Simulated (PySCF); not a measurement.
# C₃H₂ClN₂−: runs on many settings, part 2 of 2

PySCF 2.14.0. Atoms count from 0.

## (5) J couplings: HCTH407/6-311G**

What the job is given:

```
{"job": {"kind": "j", "xc": "HCTH407", "basis": "6-311G**", "scf": {"conv": 1e-15, "max_cycle": 98}}, "charge": -1, "multiplicity": 1}
Cl     2.827156    -0.027854     0.465966
C      1.130009    -0.010327     0.195576
N      0.523428     1.083877    -0.237283
C     -0.770568     0.665656    -0.309889
C     -0.846596    -0.647040     0.084741
N      0.397567    -1.090928     0.415881
H     -1.549478     1.335778    -0.637976
H     -1.702461    -1.299749     0.153898
```

Level: HCTH407/6-311G** indirect spin-spin coupling, non-relativistic, gas phase.

Output:

```text
final grid: 78104 points
cycle   1  E = -685.2358703639  dE =  9.826e-01  |g| = 6.193e-01  |ddm| = 2.752e+00
cycle   2  E = -685.0767345247  dE =  1.591e-01  |g| = 1.044e+00  |ddm| = 2.177e+00
cycle   3  E = -685.3366638898  dE = -2.599e-01  |g| = 1.415e-01  |ddm| = 1.378e+00
cycle   4  E = -685.3408030012  dE = -4.139e-03  |g| = 6.054e-02  |ddm| = 1.835e-01
cycle   5  E = -685.3415332418  dE = -7.302e-04  |g| = 2.014e-02  |ddm| = 6.059e-02
cycle   6  E = -685.3416204375  dE = -8.720e-05  |g| = 5.281e-03  |ddm| = 2.106e-02
cycle   7  E = -685.3416254633  dE = -5.026e-06  |g| = 2.379e-03  |ddm| = 6.042e-03
cycle   8  E = -685.3416268514  dE = -1.388e-06  |g| = 4.200e-04  |ddm| = 2.399e-03
cycle   9  E = -685.3416269000  dE = -4.854e-08  |g| = 4.650e-05  |ddm| = 4.404e-04
cycle  10  E = -685.3416269005  dE = -5.311e-10  |g| = 1.583e-05  |ddm| = 8.354e-05
cycle  11  E = -685.3416269005  dE = -1.114e-11  |g| = 1.461e-05  |ddm| = 2.669e-05
cycle  12  E = -685.3416269005  dE = -5.161e-11  |g| = 1.657e-06  |ddm| = 1.294e-05
cycle  13  E = -685.3416269005  dE = -1.023e-12  |g| = 7.920e-07  |ddm| = 2.761e-06
cycle  14  E = -685.3416269005  dE =  1.364e-12  |g| = 2.572e-07  |ddm| = 8.607e-07
cycle  15  E = -685.3416269005  dE = -7.958e-13  |g| = 4.472e-08  |ddm| = 1.971e-07
cycle  16  E = -685.3416269005  dE = -7.958e-13  |g| = 1.099e-08  |ddm| = 5.055e-08
cycle  17  E = -685.3416269005  dE =  1.364e-12  |g| = 1.672e-08  |ddm| = 1.229e-08
cycle  18  E = -685.3416269005  dE =  4.547e-13  |g| = 6.773e-09  |ddm| = 1.164e-08
cycle  19  E = -685.3416269005  dE = -1.251e-12  |g| = 2.896e-09  |ddm| = 5.020e-09
cycle  20  E = -685.3416269005  dE =  9.095e-13  |g| = 3.515e-09  |ddm| = 3.944e-09
cycle  21  E = -685.3416269006  dE = -4.434e-12  |g| = 2.739e-09  |ddm| = 3.007e-09
cycle  22  E = -685.3416269005  dE =  2.615e-12  |g| = 3.436e-09  |ddm| = 3.095e-09
cycle  23  E = -685.3416269005  dE = -5.684e-13  |g| = 5.084e-09  |ddm| = 3.816e-09
cycle  24  E = -685.3416269005  dE =  1.364e-12  |g| = 7.693e-09  |ddm| = 9.141e-09
cycle  25  E = -685.3416269005  dE = -2.274e-13  |g| = 4.337e-09  |ddm| = 3.314e-09
cycle  26  E = -685.3416269005  dE =  2.501e-12  |g| = 2.550e-09  |ddm| = 5.434e-09
cycle  27  E = -685.3416269005  dE =  1.592e-12  |g| = 2.765e-09  |ddm| = 1.107e-09
cycle  28  E = -685.3416269005  dE = -3.297e-12  |g| = 2.081e-09  |ddm| = 6.357e-10
cycle  29  E = -685.3416269005  dE = -3.411e-13  |g| = 1.571e-09  |ddm| = 9.980e-10
cycle  30  E = -685.3416269006  dE = -1.819e-12  |g| = 1.109e-09  |ddm| = 7.355e-10
cycle  31  E = -685.3416269005  dE =  2.387e-12  |g| = 1.024e-09  |ddm| = 8.322e-10
cycle  32  E = -685.3416269005  dE =  0.000e+00  |g| = 1.722e-09  |ddm| = 8.021e-10
converged SCF energy = -685.3416269005

Indirect spin-spin couplings (Hz)
  i      j    bonds     total        FC       PSO       DSO        SD
  1 C    2 N    1      4.251     0.378     4.510    -0.139    -0.499
  1 C    3 C    2     13.415    11.769     0.945     0.056     0.644
  1 C    4 C    2     13.397    11.752     0.945     0.056     0.644
  1 C    5 N    1      4.263     0.390     4.510    -0.139    -0.499
  1 C    6 H    3     15.498    15.441     0.589    -0.568     0.037
  1 C    7 H    3     15.495    15.438     0.588    -0.568     0.037
  2 N    3 C    1      4.287     0.748     3.805    -0.104    -0.162
  2 N    4 C    2      0.500     0.158     0.470     0.010    -0.138
  2 N    5 N    2     -2.870    -1.922    -0.980    -0.011     0.043
  2 N    6 H    2     -9.729   -10.406     0.523     0.128     0.025
  2 N    7 H    3      0.069    -0.316     0.100     0.258     0.027
  3 C    4 C    1     56.259    60.733    -5.873     0.279     1.120
  3 C    5 N    2      0.504     0.163     0.470     0.010    -0.139
  3 C    6 H    1    139.212   136.615     0.951     1.074     0.571
  3 C    7 H    2     10.851    11.961    -0.665    -0.430    -0.016
  4 C    5 N    1      4.296     0.757     3.805    -0.104    -0.162
  4 C    6 H    2     10.856    11.965    -0.664    -0.430    -0.016
  4 C    7 H    1    139.301   136.703     0.951     1.074     0.573
  5 N    6 H    3      0.072    -0.314     0.100     0.258     0.027
  5 N    7 H    2     -9.734   -10.411     0.523     0.129     0.025
  6 H    7 H    3      0.293     0.783     0.833    -1.191    -0.132
```

Wall time 65 s (1 thread, shared host).

Despite a needlessly tight threshold, the SCF converged in 32 cycles.

This basis has no tight s functions, so the Fermi-contact terms are rough.

Key values: J(C3,H6) 139.3 Hz, J(C3,C4) 56.3 Hz, J(C1,H6) 15.5 Hz (means over like pairs).

## (6) Spin-spin couplings: PBE0/aug-cc-pVDZ

Settings changed since step 5:

```diff
@@ -1,2 +1,2 @@
-{"job": {"kind": "j", "xc": "HCTH407", "basis": "6-311G**", "scf": {"conv": 1e-15, "max_cycle": 98}}, "charge": -1, "multiplicity": 1}
+{"job": {"kind": "j", "xc": "PBE0", "basis": "aug-cc-pVDZ", "scf": {"guess": "huckel"}}, "charge": -1, "multiplicity": 1}
 Cl     2.827156    -0.027854     0.465966
```

Level: PBE0/aug-cc-pVDZ indirect spin-spin coupling, non-relativistic, gas phase.

Output:

```text
final grid: 78104 points
cycle   1  E = -682.0091062375  dE =  7.098e-01  |g| = 3.584e+00  |ddm| = 1.202e+01
cycle   2  E = -675.7702937899  dE =  6.239e+00  |g| = 4.671e+00  |ddm| = 1.444e+03
cycle   3  E = -684.2500451921  dE = -8.480e+00  |g| = 1.510e+00  |ddm| = 1.445e+03
cycle   4  E = -684.7501253252  dE = -5.001e-01  |g| = 7.815e-01  |ddm| = 3.997e+00
cycle   5  E = -684.8739206819  dE = -1.238e-01  |g| = 3.074e-01  |ddm| = 1.673e+00
cycle   6  E = -684.8944012216  dE = -2.048e-02  |g| = 9.364e-02  |ddm| = 5.614e-01
cycle   7  E = -684.8967101644  dE = -2.309e-03  |g| = 2.083e-02  |ddm| = 1.906e-01
cycle   8  E = -684.8968194249  dE = -1.093e-04  |g| = 2.764e-03  |ddm| = 4.525e-02
cycle   9  E = -684.8968216234  dE = -2.199e-06  |g| = 8.024e-04  |ddm| = 8.466e-03
cycle  10  E = -684.8968217975  dE = -1.741e-07  |g| = 2.795e-04  |ddm| = 2.011e-03
cycle  11  E = -684.8968218157  dE = -1.813e-08  |g| = 1.122e-04  |ddm| = 6.976e-04
cycle  12  E = -684.8968218171  dE = -1.400e-09  |g| = 9.090e-05  |ddm| = 2.653e-04
cycle  13  E = -684.8968218191  dE = -2.006e-09  |g| = 4.801e-06  |ddm| = 1.379e-04
cycle  14  E = -684.8968218191  dE = -6.708e-12  |g| = 9.573e-07  |ddm| = 1.227e-05
converged SCF energy = -684.8968218191

Indirect spin-spin couplings (Hz)
  i      j    bonds     total        FC       PSO       DSO        SD
  1 C    2 N    1    -16.334   -19.863     4.236    -0.137    -0.571
  1 C    3 C    2     -6.949    -8.243     0.779     0.052     0.463
  1 C    4 C    2     -6.957    -8.249     0.778     0.052     0.463
  1 C    5 N    1    -16.327   -19.856     4.237    -0.137    -0.570
  1 C    6 H    3     11.276    11.315     0.479    -0.573     0.054
  1 C    7 H    3     11.270    11.310     0.479    -0.573     0.054
  2 N    3 C    1    -14.004   -17.289     3.555    -0.105    -0.165
  2 N    4 C    2     -1.027    -1.346     0.397     0.010    -0.088
  2 N    5 N    2     -2.130    -1.343    -0.790    -0.010     0.013
  2 N    6 H    2     -8.919    -9.624     0.588     0.129    -0.011
  2 N    7 H    3     -0.198    -0.569     0.096     0.256     0.019
  3 C    4 C    1    154.632   159.041    -5.893     0.273     1.210
  3 C    5 N    2     -1.027    -1.345     0.397     0.010    -0.088
  3 C    6 H    1    192.014   190.343     0.386     1.066     0.220
  3 C    7 H    2      9.643    10.745    -0.763    -0.433     0.094
  4 C    5 N    1    -14.006   -17.290     3.555    -0.105    -0.165
  4 C    6 H    2      9.652    10.753    -0.762    -0.433     0.094
  4 C    7 H    1    192.016   190.344     0.386     1.066     0.220
  5 N    6 H    3     -0.196    -0.568     0.096     0.256     0.019
  5 N    7 H    2     -8.925    -9.631     0.588     0.129    -0.011
  6 H    7 H    3     -0.096     0.491     0.731    -1.196    -0.121
```

It took 62 s on 1 thread, shared host.

The basis is not made for couplings: without tight functions at the nuclei these values are rough.

Key values: J(C3,H6) 192.0 Hz, J(C3,C4) 154.6 Hz, J(C1,N2) -16.3 Hz (means over like pairs).

## (7) Side by side: spin-spin couplings

Couplings (Hz), each a mean over the pairs like the one named, with basis size and wall time:

```csv
run,C3–H6,C3–C4,C1–N2,N2–C3,C1–H6,C3–H7,N2–H6,functions,time
PBE/aug-cc-pVDZ,190.9,153.4,-13.4,-12.1,11.6,10.8,-9.5,160,2.3 min
HCTH407/6-311G**,139.3,56.3,4.3,4.3,15.5,10.9,-9.7,128,65 s
PBE0/aug-cc-pVDZ,192.0,154.6,-16.3,-14.0,11.3,9.6,-8.9,160,62 s
```

## (8) Summary of results

The summary covers parts 1 to 2.

```
                                                               quantity                        value
¹³C shifts against TMS (PBE0/pcSseg-1, means over atoms taken as alike)             143.8, 126.0 ppm
 ¹H shifts against TMS (PBE0/pcSseg-1, means over atoms taken as alike)                     6.52 ppm
                                ³⁵Cl shifts against HCl (PBE0/pcSseg-1)                      145 ppm
¹⁵N shifts against NH3 (PBE0/pcSseg-1, means over atoms taken as alike)                    284.6 ppm
                                        lowest singlet (PBE0/def2-SVPD)  4.79 eV (259 nm), f = 0.005
                               brightest single state of those computed  state 4, 6.09 eV, f = 0.069
                                                         lowest triplet                      4.63 eV
                        largest coupling of the table (PBE/aug-cc-pVDZ)      ¹J(C,H) C3–H6, 190.9 Hz
                                range of J(C3,H6), mean over like pairs            139.3 to 192.0 Hz
```

**Reading.** Single values in the summary come from the first run of each kind that ended normally (PBE0/pcSseg-1; PBE0/def2-SVPD; PBE/aug-cc-pVDZ), which need not be the best level. At PBE0/pcSseg-1: The widest tensor belongs to Cl0: span 467 ppm, with a paramagnetic part of -341 ppm. NICS(1)zz of -32 ppm above the planar ring from C1 marks a diatropic (aromatic) ring current. The first singlet state (HOMO→LUMO 0.83, HOMO→LUMO+1 0.16) lies at 4.79 eV and is weak; of the 6 states computed, the strongest absorption comes from state 4 at 6.09 eV. The lowest triplet lies 0.16 eV below the lowest singlet (triplets in Tamm-Dancoff, singlets in full TDDFT). The lowest singlet lies above −ε(HOMO); no detachment energy was computed, so the anion's states may not be bound. In the run at PBE/aug-cc-pVDZ, the largest coupling of the table is C3–H6 (mean over like pairs), 190.9 Hz, of which the Fermi-contact term gives 189.0 Hz. The coupling C3–H6, as a mean over pairs of its kind, runs from 139.3 Hz (HCTH407/6-311G**) to 192.0 Hz (PBE0/aug-cc-pVDZ). Couplings from bases without tight functions are rough.
